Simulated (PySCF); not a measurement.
# `C#CCN`, C3H5N

Geometry (Å), atoms numbered from 1 in this order:
```xyz
9

C     1.9816   -0.3178   -0.3784
C     0.8309   -0.3939   -0.0417
C    -0.5762   -0.4393    0.3544
N    -1.3291    0.7862    0.1290
H     3.0013   -0.2549   -0.6758
H    -0.6393   -0.6959    1.4156
H    -1.0704   -1.2549   -0.1820
H    -1.2899    1.0332   -0.8526
H    -0.8937    1.5507    0.6315
```

The calculation used TDDFT CAM-B3LYP/aug-cc-pVTZ excited states, vertical, gas phase (PySCF 2.14.0). Geometry: PBE0-D3(BJ)/def2-TZVP.

Singlets 3 and 4 lie within 0.01 eV of each other, so their separate moments and overlaps can depend on how they mix.

(1) Give the one- and two-photon strengths of the lowest singlets.

Results:

(1) δ for parallel linear polarisation; σ at the peak of a Lorentzian of half width 0.1 eV, single beam; Ω is circular over linear.
| state | E (eV) | f | photon λ (nm) | δ (au) | σ (GM) | Ω | main |
| --- | --- | --- | --- | --- | --- | --- | --- |
| S1 | 6.07 | 0.046 | 409 | 25.4 | 0.34 | 0.98 | HOMO→LUMO 0.71 |
| S2 | 6.39 | 0.000 | 388 | 0.3 | 0.00 | 1.50 | HOMO−1→LUMO+5 0.46, HOMO−1→LUMO 0.14 |
| S3 | 6.73 | 0.002 | 369 | 7.1 | 0.12 | 1.50 | HOMO→LUMO+5 0.21, HOMO−1→LUMO+7 0.18 |
| S4 | 6.73 | 0.000 | 368 | 8.71 | 0.14 | 1.50 | HOMO→LUMO+7 0.21, HOMO−2→LUMO+7 0.16 |
| S5 | 6.96 | 0.033 | 356 | 22.3 | 0.40 | 1.50 | HOMO−1→LUMO 0.65, HOMO−1→LUMO+5 0.13 |
| S6 | 7.02 | 0.029 | 353 | 56.4 | 1.02 | 1.41 | HOMO→LUMO+2 0.43, HOMO−2→LUMO 0.19 |

Among these, the strongest one-photon state is S1, the strongest two-photon state S6, with a dipole change of 3.2 D (relaxed, norm of the difference vector).

Timing: the PySCF run behind this (9 atoms in its input) needed 29 s on one thread of AMD EPYC 9R14. The host was shared with other jobs, which can slow a run.
